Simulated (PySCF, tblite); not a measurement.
# CBrF3: metal-cation adducts, NMR shifts

Wanted: metal-cation adducts, NMR shifts for CBrF3 (`FC(F)(F)Br`).

Programs: tblite 0.8.0 and PySCF 2.14.0, with routines of our own; each step states its level. All values are computed. Atoms count from 0.

## 1. The system as given

5 atoms, charge 0, multiplicity 1; geometry from: start built from the parent or by distance geometry.

## 2. Optimising the geometry with GFN2-xTB

The job: settings as JSON, then the geometry in Å.

```
{"job": {"kind": "relax", "xc": "GFN2-xTB", "basis": "xTB"}, "charge": 0, "multiplicity": 1}
F     -0.576500    -0.633100    -1.133700
C     -0.120700    -0.013700    -0.019300
F     -0.605400    -0.618800     1.139200
F     -0.505600     1.322100    -0.036400
Br     1.825500    -0.050800     0.015800
```

On the command line:

```console
OMP_NUM_THREADS=1 python redox_run.py task.json out
```

This one command runs all jobs of the session in turn.

What it wrote:

```text
step      E/eV     max force
  0    -555.15932    2.641
  1    -555.35413    1.417
  2    -555.40838    0.800
  3    -555.41765    0.335
  4    -555.42101    0.104
  5    -555.42187    0.079
  6    -555.42208    0.056
  7    -555.42227    0.023
  8    -555.42232    0.018
  9    -555.42233    0.016
 10    -555.42235    0.013
 11    -555.42236    0.008
```

Step by step:

```csv
step,energy from step 0 (eV),largest force (eV/Å)
0,0.0000,2.6410
1,-0.1948,1.4169
2,-0.2491,0.7997
3,-0.2583,0.3349
4,-0.2617,0.1039
5,-0.2626,0.0788
6,-0.2628,0.0564
7,-0.2630,0.0234
8,-0.2630,0.0177
9,-0.2630,0.0156
10,-0.2630,0.0132
11,-0.2630,0.0082
```

Close pairs (by a distance rule), those that changed most:

```csv
bond,before (Å),after (Å),change (Å)
C1–F2,1.394,1.319,-0.075
C1–F3,1.390,1.319,-0.071
F0–C1,1.354,1.319,-0.035
C1–Br4,1.947,1.940,-0.007
```

The final coordinates are the input of the step that follows.

## 3. Harmonic vibrations with GFN2-xTB

The job: settings as JSON, then the geometry in Å.

```
{"job": {"kind": "ir", "xc": "GFN2-xTB", "basis": "xTB"}, "charge": 0, "multiplicity": 1}
F     -0.574790    -0.612305    -1.078166
C     -0.112999     0.005052    -0.008369
F     -0.599433    -0.583614     1.066854
F     -0.521369     1.258889    -0.029802
Br     1.825834    -0.062316     0.015113
```

What it wrote:

```text
mode    cm-1     km/mol
  1     268.7      1.01
  2     269.0      1.01
  3     292.7     32.90
  4     479.0     17.79
  5     479.1     17.78
  6     654.6     56.67
  7     990.2    293.16
  8    1119.7    324.99
  9    1120.2    325.53
ZPE 33.932  H(298)-E 49.224  G(298)-E -41.052 kJ/mol  S 302.78 J/(mol K)
```

Which atoms move in the most intense modes:

```csv
cm⁻¹,km/mol,atoms
269,1.0,"F0 48 %, F2 31 %"
293,32.9,"Br4 46 %, F3 17 %, F2 17 %, F0 16 %"
479,17.8,"F3 34 %, F2 27 %, F0 27 %, C1 11 %"
479,17.8,"F0 32 %, F2 32 %, F3 25 %, C1 11 %"
655,56.7,"C1 35 %, F0 21 %, F2 21 %, F3 21 %"
990,293.2,"C1 53 %, F3 16 %, F2 16 %, F0 16 %"
1120,325.0,"C1 72 %, F3 15 %, F2 13 %"
1120,325.5,"C1 72 %, F0 19 %"
```

## 4. Relaxing the molecule at PBE0-D3(BJ)/def2-SVP

The job: settings as JSON, then the geometry in Å.

```
{"job": {"xc": "PBE0", "basis": "def2-SVP", "d3": "d3bj", "grid": 1, "kind": "geom"}, "charge": 0, "multiplicity": 1}
F     -0.574790    -0.612305    -1.078166
C     -0.112999     0.005052    -0.008369
F     -0.599433    -0.583614     1.066854
F     -0.521369     1.258889    -0.029802
Br     1.825834    -0.062316     0.015113
```

What it wrote:

```text
step   0  E = -2910.59917094  max force = 0.003626
step   1  E = -2910.59920145  max force = 0.001317
step   2  E = -2910.59921309  max force = 0.000365
optimisation converged
```

Wall time 15 s (1 thread of Arm Neoverse N1, shared host).

Along the way:

```csv
step,energy from step 0 (eV),largest force component (eV/Å)
0,0.0000,0.1865
1,-0.0008,0.0677
2,-0.0011,0.0188
```

Close pairs (by a distance rule), those that changed most:

```csv
bond,before (Å),after (Å),change (Å)
C1–Br4,1.940,1.931,-0.009
C1–F3,1.319,1.317,-0.002
C1–F2,1.319,1.317,-0.001
F0–C1,1.319,1.318,-0.001
```

The next job starts from the end point, and lists it.

```csv
at the end point,value
point group (found at 0.08 Å tolerance),C3v
"rotational constants (GHz, main isotopes)","5.787, 2.097, 2.097"
dipole moment (D),0.30
```

## 5. Single point (CBrF3): wB97X-D3(BJ)/def2-TZVP

Geometry: PBE0-D3(BJ)/def2-SVP.

The job: settings as JSON, then the geometry in Å.

```
{"job": {"kind": "sp", "xc": "wB97X", "basis": "def2-TZVP", "d3": "d3bj", "grid": 2}, "charge": 0, "multiplicity": 1}
F     -0.569788    -0.611515    -1.079211
C     -0.112055     0.004737    -0.008374
F     -0.595871    -0.587594     1.064391
F     -0.522703     1.256287    -0.026904
Br     1.817660    -0.056209     0.015727
```

What it wrote:

```text
coarse grid: 28416 points
cycle   1  E = -2911.6646925697  dE = -6.958e-02  |g| = 1.084e+00  |ddm| = 1.965e+00
cycle   2  E = -2911.6325041507  dE =  3.219e-02  |g| = 1.287e+00  |ddm| = 1.060e+00
cycle   3  E = -2911.8820143329  dE = -2.495e-01  |g| = 6.874e-02  |ddm| = 5.139e-01
cycle   4  E = -2911.8825922391  dE = -5.779e-04  |g| = 2.572e-02  |ddm| = 4.631e-02
cycle   5  E = -2911.8827098197  dE = -1.176e-04  |g| = 4.619e-03  |ddm| = 1.953e-02
cycle   6  E = -2911.8827195888  dE = -9.769e-06  |g| = 1.842e-03  |ddm| = 6.471e-03
final grid: 59096 points
cycle   7  E = -2911.8827285461  dE = -1.056e-06  |g| = 1.484e-03  |ddm| = 2.642e-03
cycle   8  E = -2911.8827287681  dE = -2.220e-07  |g| = 1.220e-03  |ddm| = 1.621e-03
cycle   9  E = -2911.8827290108  dE = -2.428e-07  |g| = 1.262e-04  |ddm| = 7.358e-04
cycle  10  E = -2911.8827290219  dE = -1.102e-08  |g| = 8.394e-05  |ddm| = 2.541e-04
cycle  11  E = -2911.8827290234  dE = -1.576e-09  |g| = 1.101e-05  |ddm| = 9.013e-05
converged SCF energy = -2911.8827290234
```

It took 13 s on 1 thread of Arm Neoverse N1, shared host; peak memory 0.64 GiB.

## 6. Relaxing the molecule with GFN2-xTB

This step treats CAuBrF3+, `FC(F)(F)Br.[Au+]`.

The job: settings as JSON, then the geometry in Å.

```
{"job": {"kind": "relax", "xc": "GFN2-xTB", "basis": "xTB"}, "charge": 1, "multiplicity": 1}
F     -0.553500    -0.617600    -1.084500
C     -0.122800     0.013400    -0.031400
F     -0.578400    -0.595200     1.067600
F     -0.525200     1.270900    -0.047500
Br     1.814400    -0.060000     0.027100
Au     4.481200     0.206200     0.057300
```

What it wrote:

```text
step      E/eV     max force
  0    -646.30475    2.857
  1    -646.48276    1.826
  2    -646.64363    1.393
  3    -646.74963    0.913
  4    -646.80121    0.597
  5    -646.81351    0.519
  6    -646.85095    0.566
  7    -646.86718    0.588
  8    -646.90676    0.606
  9    -646.92554    0.641
 10    -646.95397    0.470
 11    -646.96784    0.486
 12    -646.98419    0.555
 13    -647.01371    0.672
 14    -647.06396    1.208
 15    -647.12659    1.481
 16    -647.22890    1.404
 17    -647.30567    0.620
 18    -647.31386    0.442
 19    -647.32435    0.564
 20    -647.32972    0.257
 21    -647.33315    0.141
 22    -647.33567    0.106
 23    -647.33634    0.086
 24    -647.33701    0.090
 25    -647.33774    0.117
 26    -647.33840    0.058
 27    -647.33860    0.018
 28    -647.33862    0.002
```

Along the way:

```csv
step,energy from step 0 (eV),largest force (eV/Å)
0,0.0000,2.8572
1,-0.1780,1.8260
2,-0.3389,1.3925
3,-0.4449,0.9134
4,-0.4965,0.5966
5,-0.5088,0.5194
6,-0.5462,0.5663
7,-0.5624,0.5884
8,-0.6020,0.6062
9,-0.6208,0.6412
10,-0.6492,0.4700
11,-0.6631,0.4864
12,-0.6794,0.5553
13,-0.7090,0.6723
14,-0.7592,1.2080
15,-0.8218,1.4814
16,-0.9241,1.4036
17,-1.0009,0.6205
18,-1.0091,0.4420
19,-1.0196,0.5644
20,-1.0250,0.2571
21,-1.0284,0.1409
22,-1.0309,0.1061
23,-1.0316,0.0862
24,-1.0323,0.0900
25,-1.0330,0.1168
26,-1.0336,0.0580
27,-1.0339,0.0185
28,-1.0339,0.0024
```

Close pairs (by a distance rule), those that changed most:

```csv
bond,before (Å),after (Å),change (Å)
Br4–Au5,2.680,2.397,-0.284
C1–Br4,1.939,2.144,+0.204
C1–F2,1.336,1.283,-0.053
C1–F3,1.320,1.297,-0.024
F0–C1,1.301,1.284,-0.017
```

The final coordinates are the input of the step that follows.

## 7. Infrared spectrum with GFN2-xTB

The job: settings as JSON, then the geometry in Å.

```
{"job": {"kind": "ir", "xc": "GFN2-xTB", "basis": "xTB"}, "charge": 1, "multiplicity": 1}
F     -0.534341    -0.458582    -1.103865
C     -0.013217    -0.036940    -0.008879
F     -0.642806    -0.415359     1.042992
F      0.218167     1.239005    -0.024295
Br     1.930801    -0.933001     0.106648
Au     3.557059     0.822503    -0.023995
```

What it wrote:

```text
mode    cm-1     km/mol
  1     -10.8      0.19
  2      51.2      0.22
  3     172.7      3.93
  4     220.0      1.01
  5     241.1      1.37
  6     256.4      1.12
  7     477.9     20.53
  8     480.6     11.31
  9     615.2    227.09
 10     965.1    326.86
 11    1248.6    300.32
 12    1293.7    350.83
ZPE 36.086  H(298)-E 57.982  G(298)-E -57.233 kJ/mol  S 386.43 J/(mol K)
```

Which atoms move in the most intense modes:

```csv
cm⁻¹,km/mol,atoms
173,3.9,"Br4 49 %, Au5 29 %"
241,1.4,"F0 45 %, F2 38 %"
478,20.5,"F3 36 %, F2 27 %, F0 25 %, C1 12 %"
481,11.3,"F0 33 %, F2 31 %, F3 24 %, C1 12 %"
615,227.1,"C1 53 %, F3 16 %, F0 16 %, F2 16 %"
965,326.9,"C1 29 %, F3 26 %, F0 22 %, F2 22 %"
1249,300.3,"C1 71 %, F3 16 %"
1294,350.8,"C1 71 %, F2 15 %, F0 14 %"
```

## 8. Geometry optimisation at PBE0-D3(BJ)/def2-SVP

This step treats CAuBrF3+, `FC(F)(F)Br.[Au+]`.

The job, as its differences from that of step 7:

```diff
@@ -1,2 +1,2 @@
-{"job": {"kind": "ir", "xc": "GFN2-xTB", "basis": "xTB"}, "charge": 1, "multiplicity": 1}
+{"job": {"xc": "PBE0", "basis": "def2-SVP", "d3": "d3bj", "grid": 1, "kind": "geom"}, "charge": 1, "multiplicity": 1}
 F     -0.534341    -0.458582    -1.103865
```

What it wrote:

```text
step   0  E = -3046.01953745  max force = 0.014667
step   1  E = -3046.02120722  max force = 0.006679
step   2  E = -3046.02132441  max force = 0.002175
step   3  E = -3046.02138119  max force = 0.001641
step   4  E = -3046.02142217  max force = 0.003022
step   5  E = -3046.02143263  max force = 0.003248
step   6  E = -3046.02146617  max force = 0.001300
step   7  E = -3046.02147597  max force = 0.001048
step   8  E = -3046.02148040  max force = 0.000982
step   9  E = -3046.02149100  max force = 0.000357
optimisation converged
```

It took 2.1 min on 1 thread of Arm Neoverse N1, shared host.

Relaxation path:

```csv
step,energy from step 0 (eV),largest force component (eV/Å)
0,0.0000,0.7542
1,-0.0454,0.3434
2,-0.0486,0.1118
3,-0.0502,0.0844
4,-0.0513,0.1554
5,-0.0516,0.1670
6,-0.0525,0.0668
7,-0.0527,0.0539
8,-0.0529,0.0505
9,-0.0532,0.0184
```

Close pairs (by a distance rule), those that changed most:

```csv
bond,before (Å),after (Å),change (Å)
Br4–Au5,2.397,2.465,+0.069
C1–Br4,2.144,2.076,-0.068
C1–F2,1.283,1.288,+0.005
F0–C1,1.284,1.287,+0.003
C1–F3,1.297,1.297,+0.001
```

The next job starts from the end point, and lists it.

```csv
at the end point,value
point group (found at 0.08 Å tolerance),C1
"rotational constants (GHz, main isotopes)","2.597, 0.593, 0.527"
```

## 9. Single point (CAuBrF₃+): wB97X-D3(BJ)/def2-TZVP

Geometry: PBE0-D3(BJ)/def2-SVP.

The job: settings as JSON, then the geometry in Å.

```
{"job": {"kind": "sp", "xc": "wB97X", "basis": "def2-TZVP", "d3": "d3bj", "grid": 2}, "charge": 1, "multiplicity": 1}
F     -0.800926    -0.553412    -0.751172
C      0.046653    -0.063872     0.084860
F     -0.211726    -0.383409     1.305969
F      0.208089     1.214789    -0.064362
Br     1.860711    -0.955993    -0.387458
Au     3.403871     0.957273    -0.196496
```

What it wrote:

```text
coarse grid: 37352 points
cycle   1  E = -3046.4020437669  dE = -1.365e+01  |g| = 2.214e+00  |ddm| = 8.209e+00
cycle   2  E = -3037.2466301266  dE =  9.155e+00  |g| = 6.243e+00  |ddm| = 5.755e+00
cycle   3  E = -3047.2558575683  dE = -1.001e+01  |g| = 5.855e-01  |ddm| = 4.945e+00
cycle   4  E = -3047.3368417852  dE = -8.098e-02  |g| = 3.803e-01  |ddm| = 8.558e-01
cycle   5  E = -3047.3558829586  dE = -1.904e-02  |g| = 8.193e-02  |ddm| = 2.011e-01
cycle   6  E = -3047.3581405463  dE = -2.258e-03  |g| = 3.524e-02  |ddm| = 1.014e-01
cycle   7  E = -3047.3587920482  dE = -6.515e-04  |g| = 1.497e-02  |ddm| = 6.448e-02
cycle   8  E = -3047.3589736614  dE = -1.816e-04  |g| = 5.543e-03  |ddm| = 4.496e-02
cycle   9  E = -3047.3590042919  dE = -3.063e-05  |g| = 2.631e-03  |ddm| = 1.792e-02
cycle  10  E = -3047.3590125883  dE = -8.296e-06  |g| = 1.110e-03  |ddm| = 1.049e-02
final grid: 74688 points
cycle  11  E = -3047.3590305031  dE = -1.225e-06  |g| = 8.861e-04  |ddm| = 3.190e-03
cycle  12  E = -3047.3590308929  dE = -3.899e-07  |g| = 8.496e-04  |ddm| = 1.849e-03
cycle  13  E = -3047.3590310552  dE = -1.623e-07  |g| = 2.385e-04  |ddm| = 6.311e-04
cycle  14  E = -3047.3590311843  dE = -1.291e-07  |g| = 1.074e-04  |ddm| = 1.613e-03
cycle  15  E = -3047.3590311928  dE = -8.531e-09  |g| = 1.863e-05  |ddm| = 4.205e-04
converged SCF energy = -3047.3590311928
```

It took 31 s on 1 thread of Arm Neoverse N1, shared host; peak memory 0.87 GiB.

## 10. Geometry optimisation with GFN2-xTB

This step treats CAuBrF3+, `FC(F)(F)Br.[Au+]`.

The job: settings as JSON, then the geometry in Å.

```
{"job": {"kind": "relax", "xc": "GFN2-xTB", "basis": "xTB"}, "charge": 1, "multiplicity": 1}
F     -0.553500    -0.617600    -1.084500
C     -0.122800     0.013400    -0.031400
F     -0.578400    -0.595200     1.067600
F     -0.525200     1.270900    -0.047500
Br     1.814400    -0.060000     0.027100
Au    -1.163500    -1.531700    -2.797800
```

What it wrote:

```text
step      E/eV     max force
  0    -645.48444    4.144
  1    -645.70066    1.651
  2    -645.77177    0.734
  3    -645.80599    0.413
  4    -645.81368    0.282
  5    -645.81918    0.199
  6    -645.82397    0.180
  7    -645.82652    0.116
  8    -645.82747    0.073
  9    -645.82781    0.066
 10    -645.82799    0.048
 11    -645.82811    0.040
 12    -645.82820    0.043
 13    -645.82828    0.033
 14    -645.82833    0.017
 15    -645.82836    0.015
 16    -645.82837    0.014
 17    -645.82840    0.017
 18    -645.82844    0.024
 19    -645.82852    0.032
 20    -645.82866    0.044
 21    -645.82899    0.079
 22    -645.82999    0.175
 23    -645.82972    0.368
 24    -645.83287    0.229
 25    -645.83648    0.225
 26    -645.84844    0.231
 27    -645.85403    0.189
 28    -645.85780    0.209
 29    -645.86064    0.213
 30    -645.86830    0.195
 31    -645.87178    0.149
 32    -645.87319    0.096
 33    -645.87403    0.079
 34    -645.87441    0.043
 35    -645.87463    0.016
 36    -645.87465    0.014
 37    -645.87467    0.011
 38    -645.87469    0.012
 39    -645.87472    0.017
 40    -645.87477    0.025
 41    -645.87484    0.031
 42    -645.87493    0.032
 43    -645.87503    0.031
 44    -645.87514    0.045
 45    -645.87533    0.060
 46    -645.87571    0.075
 47    -645.87637    0.076
 48    -645.87703    0.056
 49    -645.87754    0.043
 50    -645.87766    0.021
 51    -645.87767    0.007
```

The steps of the relaxation: (not every step is listed)

```csv
step,energy from step 0 (eV),largest force (eV/Å)
0,0.0000,4.1445
1,-0.2162,1.6507
2,-0.2873,0.7341
3,-0.3216,0.4131
4,-0.3292,0.2817
5,-0.3347,0.1985
6,-0.3395,0.1801
7,-0.3421,0.1156
8,-0.3430,0.0735
11,-0.3437,0.0402
14,-0.3439,0.0170
17,-0.3440,0.0168
20,-0.3442,0.0439
23,-0.3453,0.3676
26,-0.3640,0.2306
29,-0.3762,0.2135
32,-0.3888,0.0962
35,-0.3902,0.0159
38,-0.3903,0.0116
41,-0.3904,0.0314
44,-0.3907,0.0450
46,-0.3913,0.0750
47,-0.3919,0.0756
48,-0.3926,0.0561
49,-0.3931,0.0433
50,-0.3932,0.0207
51,-0.3932,0.0066
```

Distances of close pairs at the start and the end, largest changes first:

```csv
bond,before (Å),after (Å),change (Å)
F0–C1,1.301,1.480,+0.179
F0–Au5,2.035,2.160,+0.125
C1–Br4,1.939,1.895,-0.045
C1–F2,1.336,1.294,-0.043
C1–F3,1.320,1.294,-0.027
```

The final coordinates are the input of the step that follows.

## 11. Infrared spectrum with GFN2-xTB

The job: settings as JSON, then the geometry in Å.

```
{"job": {"kind": "ir", "xc": "GFN2-xTB", "basis": "xTB"}, "charge": 1, "multiplicity": 1}
F     -0.108548    -0.743505    -1.256263
C      0.014989     0.022251     0.004571
F     -0.695381    -0.662750     0.840825
F     -0.549030     1.152298    -0.276170
Br     1.857826     0.135197     0.430222
Au    -1.648897    -1.423741    -2.609776
```

What it wrote:

```text
mode    cm-1     km/mol
  1      24.1      0.07
  2      42.6      0.21
  3      92.5      1.57
  4     255.9     10.35
  5     264.3      0.88
  6     311.1     25.47
  7     382.4     65.04
  8     436.5     21.04
  9     527.3    150.67
 10     642.3     35.42
 11    1102.8    231.31
 12    1217.6    311.53
ZPE 31.698  H(298)-E 54.286  G(298)-E -62.236 kJ/mol  S 390.82 J/(mol K)
```

The strongest bands and the atoms that carry them (share of the mass-weighted mode):

```csv
cm⁻¹,km/mol,atoms
256,10.3,"F0 56 %, F3 16 %, F2 15 %"
311,25.5,"F0 36 %, Br4 35 %, F3 13 %, F2 13 %"
382,65.0,"F0 51 %, C1 20 %, F2 14 %, F3 14 %"
436,21.0,"F0 33 %, F3 27 %, F2 27 %, C1 12 %"
527,150.7,"C1 54 %, F2 22 %, F3 22 %"
642,35.4,"C1 42 %, F3 22 %, F2 22 %, F0 13 %"
1103,231.3,"C1 58 %, F3 21 %, F2 21 %"
1218,311.5,"C1 70 %, F2 15 %, F3 15 %"
```

## 12. Optimising the geometry at PBE0-D3(BJ)/def2-SVP

This step treats CAuBrF3+, `FC(F)(F)Br.[Au+]`.

The job, as its differences from that of step 11:

```diff
@@ -1,2 +1,2 @@
-{"job": {"kind": "ir", "xc": "GFN2-xTB", "basis": "xTB"}, "charge": 1, "multiplicity": 1}
+{"job": {"xc": "PBE0", "basis": "def2-SVP", "d3": "d3bj", "grid": 1, "kind": "geom"}, "charge": 1, "multiplicity": 1}
 F     -0.108548    -0.743505    -1.256263
```

What it wrote:

```text
step   0  E = -3045.98074915  max force = 0.013914
step   1  E = -3045.98198613  max force = 0.021775
step   2  E = -3045.98305025  max force = 0.008014
step   3  E = -3045.98323474  max force = 0.002196
step   4  E = -3045.98328207  max force = 0.001559
step   5  E = -3045.98330822  max force = 0.001303
step   6  E = -3045.98331476  max force = 0.000639
step   7  E = -3045.98332121  max force = 0.000725
step   8  E = -3045.98333127  max force = 0.000562
step   9  E = -3045.98333920  max force = 0.000498
step  10  E = -3045.98334306  max force = 0.000175
optimisation converged
```

It took 2.3 min on 1 thread of Arm Neoverse N1, shared host.

Relaxation path:

```csv
step,energy from step 0 (eV),largest force component (eV/Å)
0,0.0000,0.7155
1,-0.0337,1.1197
2,-0.0626,0.4121
3,-0.0676,0.1129
4,-0.0689,0.0802
5,-0.0696,0.0670
6,-0.0698,0.0329
7,-0.0700,0.0373
8,-0.0703,0.0289
9,-0.0705,0.0256
10,-0.0706,0.0090
```

Distances of close pairs at the start and the end, largest changes first:

```csv
bond,before (Å),after (Å),change (Å)
F0–Au5,2.160,2.290,+0.129
F0–C1,1.480,1.416,-0.064
C1–Br4,1.895,1.879,-0.016
C1–F2,1.294,1.308,+0.014
C1–F3,1.294,1.304,+0.011
```

The next job starts from the end point, and lists it.

```csv
at the end point,value
point group (found at 0.08 Å tolerance),C1
"rotational constants (GHz, main isotopes)","4.273, 0.330, 0.323"
```

## 13. Single point (CAuBrF3+): wB97X-D3(BJ)/def2-TZVP

Geometry: PBE0-D3(BJ)/def2-SVP.

The job: settings as JSON, then the geometry in Å.

```
{"job": {"kind": "sp", "xc": "wB97X", "basis": "def2-TZVP", "d3": "d3bj", "grid": 2}, "charge": 1, "multiplicity": 1}
F      0.110541    -0.669988    -1.302053
C      0.022634    -0.002435    -0.055833
F     -0.719642    -0.779551     0.688962
F     -0.613609     1.108011    -0.307500
Br     1.765796     0.244241     0.600293
Au    -1.695392    -1.421303    -2.492351
```

What it wrote:

```text
coarse grid: 37352 points
cycle   1  E = -3045.3132798733  dE = -1.261e+01  |g| = 2.506e+00  |ddm| = 8.188e+00
cycle   2  E = -3005.4356434622  dE =  3.988e+01  |g| = 7.532e+00  |ddm| = 1.133e+01
cycle   3  E = -3046.0819379072  dE = -4.065e+01  |g| = 1.327e+00  |ddm| = 1.091e+01
cycle   4  E = -3047.1211445713  dE = -1.039e+00  |g| = 9.136e-01  |ddm| = 4.158e+00
cycle   5  E = -3047.2544454743  dE = -1.333e-01  |g| = 4.718e-01  |ddm| = 5.651e-01
cycle   6  E = -3047.2896421118  dE = -3.520e-02  |g| = 3.038e-01  |ddm| = 2.059e-01
cycle   7  E = -3047.3145198822  dE = -2.488e-02  |g| = 1.097e-01  |ddm| = 2.460e-01
cycle   8  E = -3047.3186646526  dE = -4.145e-03  |g| = 2.838e-02  |ddm| = 1.399e-01
cycle   9  E = -3047.3188556887  dE = -1.910e-04  |g| = 9.263e-03  |ddm| = 2.283e-02
cycle  10  E = -3047.3188845429  dE = -2.885e-05  |g| = 2.754e-03  |ddm| = 1.255e-02
cycle  11  E = -3047.3188871281  dE = -2.585e-06  |g| = 8.402e-04  |ddm| = 3.902e-03
final grid: 74688 points
cycle  12  E = -3047.3188004911  dE = -5.981e-07  |g| = 7.171e-04  |ddm| = 1.716e-03
cycle  13  E = -3047.3188005533  dE = -6.222e-08  |g| = 6.732e-04  |ddm| = 8.461e-04
cycle  14  E = -3047.3188006282  dE = -7.491e-08  |g| = 1.141e-04  |ddm| = 3.486e-04
cycle  15  E = -3047.3188006394  dE = -1.117e-08  |g| = 6.139e-05  |ddm| = 2.502e-04
cycle  16  E = -3047.3188006455  dE = -6.077e-09  |g| = 2.314e-05  |ddm| = 2.731e-04
converged SCF energy = -3047.3188006455
```

Wall time 31 s (1 thread of Arm Neoverse N1, shared host); peak memory 0.93 GiB.

[end of part 1 of 3]
